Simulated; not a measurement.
## Structure relaxation of In2Ga

Level of theory: DFT PBE, scalar-relativistic, plane waves, PAW. Cutoff 420 eV, Γ-centred k mesh, Gaussian smearing, no spin polarisation in the final step.

In2Ga was placed on the cadmium chloride structure type (R-3m, No. 166), with Ga in place of Cd, In in place of Cl, at a guessed volume.

```yaml
crystal:
  lattice:
    - [1.86886, 1.07899, 5.64443]
    - [-1.86886, 1.07899, 5.64443]
    - [0.00000, -2.15797, 5.64443]
  atoms:
    - { symbol: In, position: [0.75000, 0.75000, 0.75000] }
    - { symbol: In, position: [0.25000, 0.25000, 0.25000] }
    - { symbol: Ga, position: [0.00000, 0.00000, 0.00000] }
```

Cell and atoms relax at zero pressure; the relaxation can't lower the symmetry of the start. After a coarse first stage the cell is made exact in the group found at 0.06 Å.

Energies over the elements count from the elements' standard structures at the same level, with no empirical corrections.

Q: What does it relax into?

A: It keeps R-3m (No. 166), but not the shape of the type it started on. Conventional cell: a = 3.310 Å, c = 23.628 Å. In has 3 Ga at 3.17 Å and 9 In at 3.31–3.41 Å; Ga is coordinated by 6 In at 3.17 Å and 6 Ga at 3.31 Å.

```
In Ga
1.0
     1.65498    0.95550    7.87597
    -1.65498    0.95550    7.87597
     0.00000   -1.91101    7.87597
In Ga
2 1
Direct
  0.77369 0.77369 0.77369
  0.22631 0.22631 0.22631
  0.00000 0.00000 0.00000
```

Q: What are its volume, energy, density and gap?

A: The volume per atom is 24.91 Å³, the density is 6.65 g/cm³ and the energy over the elements is 0.05 eV/atom. The gap on the 18×18×18 mesh is 0 eV (a metal).

The final run used a 18×18×18 mesh on its 3-atom cell and 0.10 eV smearing. For metals, differences of a few meV/atom aren't resolved. Symmetry constrained the relaxation, so the result can be a saddle point. The steps took roughly 5 core-minutes in all.